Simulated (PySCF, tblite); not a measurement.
# C4H4O2: Lewis adducts, part 2 of 3

tblite 0.8.0 and PySCF 2.14.0. Atoms count from 0. Earlier steps stand in the parts before.

## Step 11: Harmonic vibrations (C4H5O2−): PBE0-D3(BJ)/ma-def2-SVP

What the job is given:

```
{"job": {"xc": "PBE0", "basis": "ma-def2-SVP", "d3": "d3bj", "grid": 2, "kind": "hessian"}, "charge": -1, "multiplicity": 1}
C     -2.127903    -0.136003     0.507247
C     -0.760613    -0.036478     0.015499
C      0.390991     0.055505    -0.372960
C      1.799067     0.246472    -0.899502
O      2.288517     1.431209    -0.692273
O      2.610978    -0.822605    -0.269939
H     -2.305656    -1.088123     1.037981
H     -2.864288    -0.081726    -0.313702
H     -2.370230     0.678221     1.212770
H      3.122797    -0.275368     0.340739
H      1.758518    -0.095565    -1.978446
```

What it wrote:

```text
coarse grid: 9616 points
cycle   1  E = -304.9873979740  dE =  7.298e-01  |g| = 1.019e+00  |ddm| = 9.017e+00
cycle   2  E = -300.8629251774  dE =  4.124e+00  |g| = 3.220e+00  |ddm| = 5.844e+02
cycle   3  E = -305.0800450512  dE = -4.217e+00  |g| = 7.385e-01  |ddm| = 5.840e+02
cycle   4  E = -305.2033904018  dE = -1.233e-01  |g| = 2.558e-01  |ddm| = 2.441e+00
cycle   5  E = -305.2123007907  dE = -8.910e-03  |g| = 1.511e-01  |ddm| = 1.907e+00
cycle   6  E = -305.2169154969  dE = -4.615e-03  |g| = 6.341e-02  |ddm| = 4.380e-01
cycle   7  E = -305.2178060841  dE = -8.906e-04  |g| = 1.998e-02  |ddm| = 1.843e-01
cycle   8  E = -305.2178863021  dE = -8.022e-05  |g| = 2.609e-03  |ddm| = 1.268e-01
cycle   9  E = -305.2178878748  dE = -1.573e-06  |g| = 6.137e-04  |ddm| = 1.671e-02
final grid: 94112 points
cycle  10  E = -305.2744371263  dE = -1.471e-05  |g| = 1.015e-02  |ddm| = 1.604e-01
cycle  11  E = -305.2744087440  dE =  2.838e-05  |g| = 1.578e-02  |ddm| = 1.547e-01
cycle  12  E = -305.2744574907  dE = -4.875e-05  |g| = 1.808e-03  |ddm| = 1.079e-01
cycle  13  E = -305.2744582023  dE = -7.115e-07  |g| = 3.385e-04  |ddm| = 1.190e-02
cycle  14  E = -305.2744582212  dE = -1.894e-08  |g| = 1.427e-04  |ddm| = 9.802e-04
cycle  15  E = -305.2744582254  dE = -4.181e-09  |g| = 4.540e-05  |ddm| = 5.374e-04
cycle  16  E = -305.2744582258  dE = -4.477e-10  |g| = 1.836e-05  |ddm| = 1.110e-04
cycle  17  E = -305.2744582259  dE = -7.731e-11  |g| = 3.762e-06  |ddm| = 7.206e-05
converged SCF energy = -305.2744582259

mode    cm-1
  1      32.6
  2     112.1
  3     130.3
  4     239.0
  5     308.9
  6     350.1
  7     434.5
  8     561.9
  9     572.9
 10     819.1
 11     843.1
 12    1032.2
 13    1034.4
 14    1101.7
 15    1169.5
 16    1287.3
 17    1322.2
 18    1382.4
 19    1416.0
 20    1449.2
 21    1451.2
 22    2325.4
 23    2707.5
 24    3013.3
 25    3088.3
 26    3091.6
 27    3827.3
ZPE 209.969  H(298)-E 231.612  G(298)-E 127.950 kJ/mol  S 347.68 J/(mol K)
```

Run time: 3.3 min. Hardware: 1 thread of Arm Neoverse V2, shared host; peak memory 1.9 GiB.

Zero-point energy 209.97 kJ/mol (xTB gave 200.46).

## Step 12: Single point (C₄H₅O₂−): wB97X-D3(BJ)/ma-def2-TZVP

Geometry: PBE0-D3(BJ)/ma-def2-SVP.

The job, as its differences from that of step 11:

```diff
@@ -1,2 +1,2 @@
-{"job": {"xc": "PBE0", "basis": "ma-def2-SVP", "d3": "d3bj", "grid": 2, "kind": "hessian"}, "charge": -1, "multiplicity": 1}
+{"job": {"kind": "sp", "xc": "wB97X", "basis": "ma-def2-TZVP", "d3": "d3bj", "grid": 2}, "charge": -1, "multiplicity": 1}
 C     -2.127903    -0.136003     0.507247
```

What it wrote:

```text
coarse grid: 9616 points
cycle   1  E = -305.8053192794  dE =  8.706e-01  |g| = 1.101e+00  |ddm| = 3.966e+00
cycle   2  E = -305.6692086748  dE =  1.361e-01  |g| = 1.452e+00  |ddm| = 5.227e+02
cycle   3  E = -306.0476146458  dE = -3.784e-01  |g| = 1.695e-01  |ddm| = 5.045e+02
cycle   4  E = -306.0523889046  dE = -4.774e-03  |g| = 8.022e-02  |ddm| = 5.646e+00
cycle   5  E = -306.0535559821  dE = -1.167e-03  |g| = 1.717e-02  |ddm| = 5.220e+00
cycle   6  E = -306.0536296689  dE = -7.369e-05  |g| = 4.909e-03  |ddm| = 1.541e+00
cycle   7  E = -306.0536381757  dE = -8.507e-06  |g| = 1.035e-03  |ddm| = 6.327e-01
final grid: 94112 points
cycle   8  E = -306.0474230747  dE = -4.381e-05  |g| = 5.448e-03  |ddm| = 3.229e-01
cycle   9  E = -306.0474227850  dE =  2.897e-07  |g| = 5.699e-03  |ddm| = 3.611e-02
cycle  10  E = -306.0474279603  dE = -5.175e-06  |g| = 4.401e-04  |ddm| = 4.589e-02
cycle  11  E = -306.0474280104  dE = -5.011e-08  |g| = 2.569e-04  |ddm| = 1.415e-02
cycle  12  E = -306.0474280257  dE = -1.535e-08  |g| = 8.210e-05  |ddm| = 5.135e-03
cycle  13  E = -306.0474280282  dE = -2.445e-09  |g| = 3.034e-05  |ddm| = 2.657e-03
converged SCF energy = -306.0474280282
```

Run time: 9 s. Hardware: 1 thread of Arm Neoverse V2, shared host; peak memory 0.97 GiB.

## Step 13: Single point (C4H5O2−): wB97X-D3(BJ)/ma-def2-TZVP in dichloromethane

Geometry: PBE0-D3(BJ)/ma-def2-SVP.

The job, as its differences from that of step 12:

```diff
@@ -1,2 +1,2 @@
-{"job": {"kind": "sp", "xc": "wB97X", "basis": "ma-def2-TZVP", "d3": "d3bj", "grid": 2}, "charge": -1, "multiplicity": 1}
+{"job": {"kind": "sp", "xc": "wB97X", "basis": "ma-def2-TZVP", "d3": "d3bj", "grid": 2, "solvent": "dichloromethane"}, "charge": -1, "multiplicity": 1}
 C     -2.127903    -0.136003     0.507247
```

What it wrote:

```text
final grid: 94112 points
cycle   1  E = -306.1419860539  dE = -3.854e-03  |g| = 5.931e-02  |ddm| = 4.145e+00
cycle   2  E = -306.1421431999  dE = -1.571e-04  |g| = 6.156e-02  |ddm| = 6.616e-01
cycle   3  E = -306.1429757794  dE = -8.326e-04  |g| = 9.247e-03  |ddm| = 2.019e-01
cycle   4  E = -306.1430144937  dE = -3.871e-05  |g| = 3.410e-03  |ddm| = 1.323e-01
cycle   5  E = -306.1430186863  dE = -4.193e-06  |g| = 1.095e-03  |ddm| = 3.455e-02
cycle   6  E = -306.1430190028  dE = -3.165e-07  |g| = 2.973e-04  |ddm| = 1.044e-02
cycle   7  E = -306.1430190606  dE = -5.780e-08  |g| = 7.469e-05  |ddm| = 1.025e-02
cycle   8  E = -306.1430190665  dE = -5.900e-09  |g| = 3.789e-05  |ddm| = 2.711e-03
converged SCF energy = -306.1430190665
```

Wall time 8.3 s (1 thread of Arm Neoverse V2, shared host); peak memory 1.2 GiB.

## Step 14: Single point (C4H4O2): wB97X-D3(BJ)/ma-def2-TZVP in dichloromethane

Geometry: PBE0-D3(BJ)/ma-def2-SVP.

What the job is given:

```
{"job": {"kind": "sp", "xc": "wB97X", "basis": "ma-def2-TZVP", "d3": "d3bj", "grid": 2, "solvent": "dichloromethane"}, "charge": 0, "multiplicity": 1}
C     -2.180268    -0.151177     0.323747
C     -0.758663     0.001705     0.086716
C      0.430303     0.133825    -0.113794
C      1.831724     0.359922    -0.374968
O      2.286219     1.375216    -0.839547
O      2.588585    -0.694359    -0.040372
H     -2.404452    -1.115979     0.802435
H     -2.736495    -0.098386    -0.624676
H     -2.551939     0.654204     0.975548
H      3.506469    -0.457589    -0.243414
```

What it wrote:

```text
final grid: 88736 points
cycle   1  E = -305.4536879095  dE = -1.056e-03  |g| = 3.017e-02  |ddm| = 8.914e-01
cycle   2  E = -305.4537317366  dE = -4.383e-05  |g| = 3.061e-02  |ddm| = 1.965e-01
cycle   3  E = -305.4539141065  dE = -1.824e-04  |g| = 5.157e-03  |ddm| = 5.144e-02
cycle   4  E = -305.4539230060  dE = -8.899e-06  |g| = 2.018e-03  |ddm| = 4.010e-02
cycle   5  E = -305.4539243726  dE = -1.367e-06  |g| = 8.248e-04  |ddm| = 1.396e-02
cycle   6  E = -305.4539245457  dE = -1.730e-07  |g| = 2.284e-04  |ddm| = 2.166e-03
cycle   7  E = -305.4539245731  dE = -2.746e-08  |g| = 1.234e-04  |ddm| = 1.146e-03
cycle   8  E = -305.4539245804  dE = -7.316e-09  |g| = 4.016e-05  |ddm| = 6.741e-04
converged SCF energy = -305.4539245804
```

Run time: 7.2 s. Hardware: 1 thread of Arm Neoverse V2, shared host; peak memory 1.1 GiB.

## Step 15: Optimising the geometry with GFN2-xTB

This step treats C4H5O3−, `CC#CC([O-])(O)O`.

What the job is given:

```
{"job": {"kind": "relax", "xc": "GFN2-xTB", "basis": "xTB"}, "charge": -1, "multiplicity": 1}
C     -2.164000    -0.157300     0.318500
C     -0.769400     0.010400     0.063700
C      0.447800     0.126200    -0.110600
C      1.829200     0.374500    -0.395600
O      2.283000     1.371400    -0.828200
O      2.577600    -0.696100    -0.049200
H     -2.404000    -1.110200     0.791400
H     -2.725000    -0.089400    -0.619700
H     -2.542900     0.647400     0.974300
H      3.497100    -0.460300    -0.238100
O      1.730900     0.829300     0.995600
H      1.667400     1.139600     1.913000
```

What it wrote:

```text
step      E/eV     max force
  0    -634.14611    9.146
  1    -634.78360   12.453
  2    -635.49435    7.586
  3    -636.16795    4.124
  4    -636.41734    2.235
  5    -636.63455    2.449
  6    -636.81744    2.842
  7    -636.91591    2.138
  8    -637.10969    1.475
  9    -637.26957    1.301
 10    -637.47665    1.424
 11    -637.54218    1.351
 12    -637.75378    0.915
 13    -637.80051    0.801
 14    -637.82287    0.471
 15    -637.83660    0.598
 16    -637.84460    0.260
 17    -637.85038    0.264
 18    -637.85482    0.294
 19    -637.85891    0.294
 20    -637.86303    0.221
 21    -637.86680    0.181
 22    -637.87009    0.207
 23    -637.87327    0.266
 24    -637.87738    0.253
 25    -637.88273    0.213
 26    -637.88783    0.262
 27    -637.89190    0.244
 28    -637.89573    0.311
 29    -637.90129    0.330
 30    -637.90840    0.321
 31    -637.91565    0.191
 32    -637.91117    0.957
 33    -637.92284    0.178
 34    -637.92533    0.159
 35    -637.92565    1.180
 36    -637.93795    0.190
 37    -637.94283    0.189
 38    -637.91234    1.960
 39    -637.95193    0.147
 40    -637.95756    0.130
 41    -637.94870    1.562
 42    -637.97063    0.118
 43    -637.97574    0.166
 44    -637.98024    0.650
 45    -637.98371    0.206
 46    -637.98501    0.147
 47    -637.98748    0.111
 48    -637.98923    0.124
 49    -637.99235    0.153
 50    -637.99532    0.149
 51    -637.99796    0.174
 52    -637.99963    0.093
 53    -638.00054    0.329
 54    -638.00210    0.148
 55    -638.00380    0.069
 56    -638.00623    0.090
 57    -638.00880    0.327
 58    -638.01204    0.170
 59    -638.01757    0.231
 60    -638.02257    0.138
 61    -638.02318    0.481
 62    -638.02800    0.233
 63    -638.02936    0.144
 64    -638.03040    0.116
 65    -638.03109    0.071
 66    -638.03176    0.054
 67    -638.03212    0.060
 68    -638.03259    0.062
 69    -638.03343    0.083
 70    -638.03460    0.110
 71    -638.03592    0.094
 72    -638.03725    0.084
 73    -638.03848    0.150
 74    -638.03805    0.309
 75    -638.04051    0.099
 76    -638.04124    0.111
 77    -638.04216    0.073
 78    -638.04245    0.071
 79    -638.04341    0.126
 80    -638.04409    0.181
 81    -638.04463    0.112
 82    -638.04499    0.054
 83    -638.04520    0.046
 84    -638.04533    0.047
 85    -638.04543    0.028
 86    -638.04549    0.021
 87    -638.04553    0.021
 88    -638.04555    0.024
 89    -638.04559    0.030
 90    -638.04564    0.033
 91    -638.04571    0.034
 92    -638.04577    0.029
 93    -638.04583    0.022
 94    -638.04588    0.017
 95    -638.04593    0.019
 96    -638.04596    0.015
 97    -638.04598    0.013
 98    -638.04600    0.014
 99    -638.04603    0.018
100    -638.04607    0.022
101    -638.04613    0.023
102    -638.04620    0.018
103    -638.04627    0.022
104    -638.04632    0.026
105    -638.04634    0.015
106    -638.04635    0.005
```

The steps of the relaxation: (not every step is listed)

```
step  energy from step 0 (eV)  largest force (eV/Å)
   0                   0.0000                9.1461
   1                  -0.6375               12.4529
   2                  -1.3482                7.5864
   3                  -2.0218                4.1244
   4                  -2.2712                2.2350
   5                  -2.4884                2.4490
   6                  -2.6713                2.8424
   7                  -2.7698                2.1385
   8                  -2.9636                1.4749
  17                  -3.7043                0.2643
  26                  -3.7417                0.2624
  35                  -3.7795                1.1798
  44                  -3.8341                0.6499
  53                  -3.8544                0.3294
  62                  -3.8819                0.2332
  71                  -3.8898                0.0942
  80                  -3.8980                0.1811
  89                  -3.8995                0.0301
  98                  -3.8999                0.0139
 101                  -3.9000                0.0229
 102                  -3.9001                0.0177
 103                  -3.9002                0.0222
 104                  -3.9002                0.0257
 105                  -3.9002                0.0149
 106                  -3.9002                0.0054
```

Distances of close pairs at the start and the end, largest changes first:

```
   bond  before (Å)  after (Å)  change (Å)
  C3–O5       1.351      1.477      +0.125
  C3–O4       1.178      1.271      +0.093
  C2–C3       1.432      1.493      +0.061
  C1–C2       1.235      1.200      -0.035
  C0–C1       1.428      1.457      +0.029
  C0–H8       1.105      1.092      -0.013
 C3–O10       1.467      1.477      +0.010
O10–H11       0.971      0.964      -0.007
```

The end geometry stands in the next job.

## Step 16: Harmonic vibrations with GFN2-xTB

What the job is given:

```
{"job": {"kind": "ir", "xc": "GFN2-xTB", "basis": "xTB"}, "charge": -1, "multiplicity": 1}
C     -2.304847    -0.280571     0.182920
C     -0.870277    -0.030056     0.209057
C      0.316450     0.140348     0.265721
C      1.756411     0.523101     0.164781
O      2.023298     1.449864    -0.662818
O      2.455092    -0.742872    -0.133950
H     -2.528880    -1.268920     0.592041
H     -2.677761    -0.234925    -0.842985
H     -2.830449     0.469919     0.777903
H      3.165966    -0.467822    -0.723784
O      2.151742     0.848827     1.549854
H      2.770799     1.578718     1.436466
```

What it wrote:

```text
mode    cm-1     km/mol
  1      11.8      0.03
  2      81.3      5.79
  3      94.3      5.28
  4     173.9     26.69
  5     256.3      0.39
  6     259.8      0.02
  7     280.9    117.11
  8     387.6     21.47
  9     421.6     14.79
 10     429.6      4.31
 11     550.1     12.21
 12     552.3      1.08
 13     659.1     17.11
 14     804.1    601.23
 15     871.5    484.21
 16    1026.7      1.54
 17    1029.3      3.07
 18    1094.8     12.70
 19    1123.8     32.48
 20    1159.5     45.86
 21    1382.1      5.64
 22    1416.5    532.59
 23    1481.3      0.71
 24    1481.7      0.61
 25    2367.8      6.43
 26    2951.0     72.08
 27    2955.2     68.16
 28    2971.2     85.63
 29    3550.6      2.96
 30    3552.7      8.80
ZPE 211.610  H(298)-E 237.619  G(298)-E 123.726 kJ/mol  S 382.00 J/(mol K)
```

Which atoms move in the most intense modes:

```
cm⁻¹  km/mol                                atoms
 281   117.1                    H9 48 %, H11 47 %
 804   601.2                              C3 77 %
 872   484.2                              C3 60 %
1160    45.9  C3 22 %, O4 20 %, H9 14 %, H11 13 %
1416   532.6                     C3 57 %, O4 26 %
2951    72.1                     H6 70 %, H7 15 %
2955    68.2                     H8 47 %, H7 44 %
2971    85.6            H8 40 %, H7 35 %, H6 23 %
```

## Step 17: Relaxing the molecule at PBE0-D3(BJ)/ma-def2-SVP

This step treats C₄H₅O₃−, `CC#CC([O-])(O)O`.

The job, as its differences from that of step 16:

```diff
@@ -1,2 +1,2 @@
-{"job": {"kind": "ir", "xc": "GFN2-xTB", "basis": "xTB"}, "charge": -1, "multiplicity": 1}
+{"job": {"xc": "PBE0", "basis": "ma-def2-SVP", "d3": "d3bj", "grid": 1, "kind": "geom"}, "charge": -1, "multiplicity": 1}
 C     -2.304847    -0.280571     0.182920
```

What it wrote:

```text
step   0  E = -380.39468433  max force = 0.029493
step   1  E = -380.39740152  max force = 0.007816
step   2  E = -380.39765951  max force = 0.002707
step   3  E = -380.39778501  max force = 0.001930
step   4  E = -380.39784671  max force = 0.001281
step   5  E = -380.39785450  max force = 0.000549
step   6  E = -380.39785668  max force = 0.000331
optimisation converged
```

Run time: 41 s. Hardware: 1 thread of Arm Neoverse V2, shared host; peak memory 0.61 GiB.

Along the way:

```
step  energy from step 0 (eV)  largest force component (eV/Å)
   0                   0.0000                          1.5166
   1                  -0.0739                          0.4019
   2                  -0.0810                          0.1392
   3                  -0.0844                          0.0992
   4                  -0.0861                          0.0659
   5                  -0.0863                          0.0282
   6                  -0.0863                          0.0170
```

Close pairs (by a distance rule), those that changed most:

```
  bond  before (Å)  after (Å)  change (Å)
 C3–O5       1.477      1.451      -0.026
C3–O10       1.477      1.454      -0.023
 C2–C3       1.493      1.514      +0.020
 C3–O4       1.271      1.291      +0.020
 C1–C2       1.200      1.216      +0.016
 C0–H7       1.093      1.104      +0.012
 C0–H8       1.092      1.104      +0.011
 C0–H6       1.093      1.104      +0.011
```

The next job starts from the end point, and lists it.

```
                         at the end point                value
  point group (found at 0.08 Å tolerance)                   C1
rotational constants (GHz, main isotopes)  5.475, 1.397, 1.372
```

## Step 18: Harmonic vibrations (C₄H₅O₃−): PBE0-D3(BJ)/ma-def2-SVP

What the job is given:

```
{"job": {"xc": "PBE0", "basis": "ma-def2-SVP", "d3": "d3bj", "grid": 2, "kind": "hessian"}, "charge": -1, "multiplicity": 1}
C     -2.275425    -0.336693     0.061605
C     -0.849349    -0.063969     0.169842
C      0.342229     0.164920     0.252611
C      1.812865     0.523339     0.269603
O      2.162419     1.422425    -0.587967
O      2.512759    -0.731982     0.070550
H     -2.532561    -1.336671     0.452729
H     -2.619846    -0.300293    -0.986794
H     -2.877040     0.397019     0.625947
H      3.138833    -0.454204    -0.609716
O      2.094728     0.928543     1.636841
H      2.514425     1.780125     1.463644
```

What it wrote:

```text
coarse grid: 10704 points
cycle   1  E = -380.0515364832  dE =  9.870e-01  |g| = 1.145e+00  |ddm| = 7.739e+00
cycle   2  E = -377.7385648782  dE =  2.313e+00  |g| = 2.662e+00  |ddm| = 4.417e+02
cycle   3  E = -380.1500312617  dE = -2.411e+00  |g| = 8.406e-01  |ddm| = 4.418e+02
cycle   4  E = -380.3103189238  dE = -1.603e-01  |g| = 2.266e-01  |ddm| = 1.675e+00
cycle   5  E = -380.3156094023  dE = -5.290e-03  |g| = 1.890e-01  |ddm| = 1.460e+00
cycle   6  E = -380.3239727491  dE = -8.363e-03  |g| = 7.348e-02  |ddm| = 5.284e-01
cycle   7  E = -380.3250745441  dE = -1.102e-03  |g| = 1.765e-02  |ddm| = 2.046e-01
cycle   8  E = -380.3251379307  dE = -6.339e-05  |g| = 3.214e-03  |ddm| = 5.710e-02
cycle   9  E = -380.3251401456  dE = -2.215e-06  |g| = 5.974e-04  |ddm| = 1.670e-02
final grid: 105320 points
cycle  10  E = -380.3978704849  dE = -2.039e-05  |g| = 1.142e-02  |ddm| = 3.064e-01
cycle  11  E = -380.3978430277  dE =  2.746e-05  |g| = 1.661e-02  |ddm| = 1.034e-01
cycle  12  E = -380.3978957775  dE = -5.275e-05  |g| = 1.449e-03  |ddm| = 5.115e-02
cycle  13  E = -380.3978962131  dE = -4.356e-07  |g| = 3.364e-04  |ddm| = 5.548e-03
cycle  14  E = -380.3978962310  dE = -1.797e-08  |g| = 1.665e-04  |ddm| = 7.438e-04
cycle  15  E = -380.3978962371  dE = -6.039e-09  |g| = 5.673e-05  |ddm| = 5.108e-04
cycle  16  E = -380.3978962378  dE = -7.240e-10  |g| = 1.543e-05  |ddm| = 1.136e-04
cycle  17  E = -380.3978962379  dE = -5.309e-11  |g| = 2.890e-06  |ddm| = 4.676e-05
converged SCF energy = -380.3978962379

mode    cm-1
  1      18.3
  2     109.3
  3     116.9
  4     179.0
  5     287.7
  6     301.3
  7     337.7
  8     423.2
  9     455.2
 10     488.3
 11     603.9
 12     614.1
 13     694.8
 14     918.9
 15     961.8
 16    1032.9
 17    1034.3
 18    1116.6
 19    1189.4
 20    1242.4
 21    1382.9
 22    1449.6
 23    1450.2
 24    1474.0
 25    2346.7
 26    3016.1
 27    3092.7
 28    3094.5
 29    3849.7
 30    3855.0
ZPE 222.130  H(298)-E 246.722  G(298)-E 135.945 kJ/mol  S 371.55 J/(mol K)
```

Run time: 5.5 min. Hardware: 1 thread of Arm Neoverse V2, shared host; peak memory 2.2 GiB.

Zero-point energy 222.13 kJ/mol (xTB gave 211.61).

## Step 19: Single point (C₄H₅O₃−): wB97X-D3(BJ)/ma-def2-TZVP

Geometry: PBE0-D3(BJ)/ma-def2-SVP.

The job, as its differences from that of step 18:

```diff
@@ -1,2 +1,2 @@
-{"job": {"xc": "PBE0", "basis": "ma-def2-SVP", "d3": "d3bj", "grid": 2, "kind": "hessian"}, "charge": -1, "multiplicity": 1}
+{"job": {"kind": "sp", "xc": "wB97X", "basis": "ma-def2-TZVP", "d3": "d3bj", "grid": 2}, "charge": -1, "multiplicity": 1}
 C     -2.275425    -0.336693     0.061605
```

What it wrote:

```text
coarse grid: 10704 points
cycle   1  E = -381.0468964127  dE =  1.146e+00  |g| = 1.233e+00  |ddm| = 4.220e+00
cycle   2  E = -381.0186121183  dE =  2.828e-02  |g| = 1.401e+00  |ddm| = 1.300e+01
cycle   3  E = -381.3400875229  dE = -3.215e-01  |g| = 1.239e-01  |ddm| = 8.099e+00
cycle   4  E = -381.3422582473  dE = -2.171e-03  |g| = 7.270e-02  |ddm| = 7.567e-01
cycle   5  E = -381.3431854223  dE = -9.272e-04  |g| = 1.389e-02  |ddm| = 2.350e-01
cycle   6  E = -381.3432288255  dE = -4.340e-05  |g| = 3.628e-03  |ddm| = 9.869e-02
cycle   7  E = -381.3432327177  dE = -3.892e-06  |g| = 9.929e-04  |ddm| = 3.150e-02
final grid: 105320 points
cycle   8  E = -381.3403527028  dE = -5.571e-05  |g| = 6.404e-03  |ddm| = 2.405e-01
cycle   9  E = -381.3403528580  dE = -1.553e-07  |g| = 6.325e-03  |ddm| = 3.754e-02
cycle  10  E = -381.3403591430  dE = -6.285e-06  |g| = 4.270e-04  |ddm| = 2.328e-02
cycle  11  E = -381.3403591878  dE = -4.475e-08  |g| = 2.590e-04  |ddm| = 4.628e-03
cycle  12  E = -381.3403592035  dE = -1.568e-08  |g| = 7.600e-05  |ddm| = 1.545e-03
cycle  13  E = -381.3403592056  dE = -2.118e-09  |g| = 2.950e-05  |ddm| = 7.940e-04
converged SCF energy = -381.3403592056
```

Run time: 14 s. Hardware: 1 thread of Arm Neoverse V2, shared host; peak memory 1.1 GiB.

(Part 2 of 3 ends here.)
